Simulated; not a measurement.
# Nudged elastic band run: C$_{3}$H$_{2}$F, charge -1

The input (input.yaml):

```yaml
crystal:
  periodic: [false, false, false]
  atoms:
    - { symbol: C, position_ang: [-0.531894, 0.915863, -0.043906] }
    - { symbol: C, position_ang: [0.059762, -0.291551, 0.014736] }
    - { symbol: C, position_ang: [0.326237, -1.582632, 0.085722] }
    - { symbol: F, position_ang: [1.717338, -1.963455, 0.083635] }
    - { symbol: H, position_ang: [-0.802972, 1.408411, -0.996055] }
    - { symbol: H, position_ang: [-0.76847, 1.513376, 0.855857] }
total_charge: -1
basis:
  gaussian: { orbitals: "6-31G*" }
hamiltonian:
  xc: pbe
  dispersion: d4
neb:
  order_check: false
  images: 3
  f_tol: 0.05
  max_iterations: 60
  climbing: false
  final_atoms:
    - { symbol: C, position_ang: [-0.56604704, 0.89479003, -0.04160715] }
    - { symbol: C, position_ang: [0.23194751, -0.18759677, 0.00847332] }
    - { symbol: C, position_ang: [1.25434857, -1.02241008, 0.04096783] }
    - { symbol: F, position_ang: [0.9437471, -2.42874687, 0.11884976] }
    - { symbol: H, position_ang: [-0.94614852, 1.31880292, -0.98917086] }
    - { symbol: H, position_ang: [-0.91784662, 1.42517278, 0.8624761] }
  initial_path:
    images:
      - { positions_ang: [[-0.531894, 0.915863, -0.043906], [0.059762, -0.291551, 0.014736], [0.326237, -1.582632, 0.085722], [1.717338, -1.963455, 0.083635], [-0.802972, 1.408411, -0.996055], [-0.76847, 1.513376, 0.855857]] }
      - { positions_ang: [[-0.52205146, 0.90243104, -0.05193197], [0.1667533, -0.22232871, -0.15414976], [0.4768598, -1.47697645, -0.1519228], [1.51847508, -2.01341956, 0.37518703], [-1.00847022, 1.3490829, -0.89365137], [-0.63156551, 1.46122278, 0.87645787]] }
      - { positions_ang: [[-0.51220892, 0.88899907, -0.05995794], [0.2737446, -0.15310642, -0.32303553], [0.62748261, -1.3713209, -0.3895676], [1.31961216, -2.06338411, 0.66673905], [-1.21396843, 1.2897548, -0.79124774], [-0.49466101, 1.40906956, 0.89705875]] }
      - { positions_ang: [[-0.53912798, 0.89189455, -0.05078254], [0.25284606, -0.1703516, -0.15728111], [0.94091559, -1.19686549, -0.17429988], [1.13167963, -2.24606549, 0.39279441], [-1.08005847, 1.30427886, -0.8902093], [-0.70625382, 1.41712117, 0.87976742]] }
      - { positions_ang: [[-0.56604704, 0.89479003, -0.04160715], [0.23194751, -0.18759677, 0.00847332], [1.25434857, -1.02241008, 0.04096783], [0.9437471, -2.42874687, 0.11884976], [-0.94614852, 1.31880292, -0.98917086], [-0.91784662, 1.42517278, 0.8624761]] }
```

Run as:

```bash
$ dft run input.yaml --threads 1 --pin off --max-ram 2048MiB --backend cpu --events-out ev --progress --plain --runs-dir out
```

Output, in part (warnings, iteration lines, the closing report on the highest movable image, with atoms numbered from 0):

```
NEB end point (image 0): max|allowed force component| = 1.089e-2 eV/Å (the criterion of neb.relax_end_points is 1.000e-2)
NEB end point (image 4): max|allowed force component| = 1.369e-2 eV/Å (the criterion of neb.relax_end_points is 1.000e-2)
NEB iter   1: max|band force component| = 9.562e0 eV/Å  barrier→ = 2.2998 eV  barrier← = 2.2998 eV  Δτ_max = 0.1925 Å  (215 SCF iters)
NEB iter   2: max|band force component| = 2.540e0 eV/Å  barrier→ = 1.6460 eV  barrier← = 1.6460 eV  Δτ_max = 0.1869 Å  (114 SCF iters)
NEB iter   3: max|band force component| = 1.398e0 eV/Å  barrier→ = 1.3106 eV  barrier← = 1.3106 eV  Δτ_max = 0.1880 Å  (104 SCF iters)
NEB iter   4: max|band force component| = 2.364e0 eV/Å  barrier→ = 1.1137 eV  barrier← = 1.1137 eV  Δτ_max = 0.0974 Å  (102 SCF iters)
NEB iter   5: max|band force component| = 1.747e0 eV/Å  barrier→ = 1.0477 eV  barrier← = 1.0477 eV  Δτ_max = 0.1007 Å  (99 SCF iters)
NEB iter   6: max|band force component| = 8.830e-1 eV/Å  barrier→ = 0.9426 eV  barrier← = 0.9426 eV  Δτ_max = 0.0487 Å  (89 SCF iters)
NEB iter   7: max|band force component| = 3.618e-1 eV/Å  barrier→ = 0.9412 eV  barrier← = 0.9412 eV  Δτ_max = 0.0286 Å  (91 SCF iters)
NEB iter   8: max|band force component| = 1.454e-1 eV/Å  barrier→ = 0.9248 eV  barrier← = 0.9247 eV  Δτ_max = 0.0251 Å  (93 SCF iters)
NEB iter   9: max|band force component| = 2.365e-1 eV/Å  barrier→ = 0.9238 eV  barrier← = 0.9238 eV  Δτ_max = 0.0126 Å  (93 SCF iters)
NEB iter  10: max|band force component| = 1.071e-1 eV/Å  barrier→ = 0.9218 eV  barrier← = 0.9217 eV  Δτ_max = 0.0251 Å  (94 SCF iters)
NEB iter  11: max|band force component| = 6.623e-2 eV/Å  barrier→ = 0.9197 eV  barrier← = 0.9197 eV  Δτ_max = 0.0251 Å  (93 SCF iters)
NEB iter  12: max|band force component| = 1.315e-1 eV/Å  barrier→ = 0.9209 eV  barrier← = 0.9209 eV  Δτ_max = 0.0125 Å  (93 SCF iters)
NEB iter  13: max|band force component| = 3.092e-2 eV/Å  barrier→ = 0.9215 eV  barrier← = 0.9214 eV  Δτ_max = 0.0000 Å  (178 SCF iters)
Total energy: -5849.39485208 eV, -214.9612959518 hartree
Atom 0 at    -0.818636     0.876020     0.019754 Å, force    -0.093628    -0.059167     0.025599 eV/Å
Atom 1 at    -0.007908    -0.270889     0.058708 Å, force    -0.200297    -0.149568     0.104896 eV/Å
Atom 2 at     0.827382    -1.201449     0.049085 Å, force     1.031923     0.704817    -0.426761 eV/Å
Atom 3 at     1.482253    -2.383380     0.143244 Å, force    -0.643220    -0.393089     0.250518 eV/Å
Atom 4 at    -0.966369     1.301185    -0.993289 Å, force    -0.051140    -0.049700     0.019212 eV/Å
Atom 5 at    -0.516721     1.678524     0.722487 Å, force    -0.043639    -0.053293     0.026536 eV/Å
Dipole moment:     0.550674    -0.624547    -0.004876 e Å
```

The forces met the threshold. No image climbed, so the highest image needn't sit at the top of the path. So few images can step over the top or miss a turn of the path. Limits of this set-up: an anion without diffuse functions, the dipole of an ion depends on the origin.

Final band:

| image | path coordinate (Å) | energy (kcal/mol) |
| --- | --- | --- |
| 0 | 0.00 | 0.0 |
| 1 | 0.45 | 11.9 |
| 2 | 0.91 | 21.2 |
| 3 | 1.36 | 4.3 |
| 4 | 1.82 | 0.0 |

Run time: 43 s on 1 thread of Arm Neoverse V2, with other jobs on the host, peak memory 0.11 GiB.
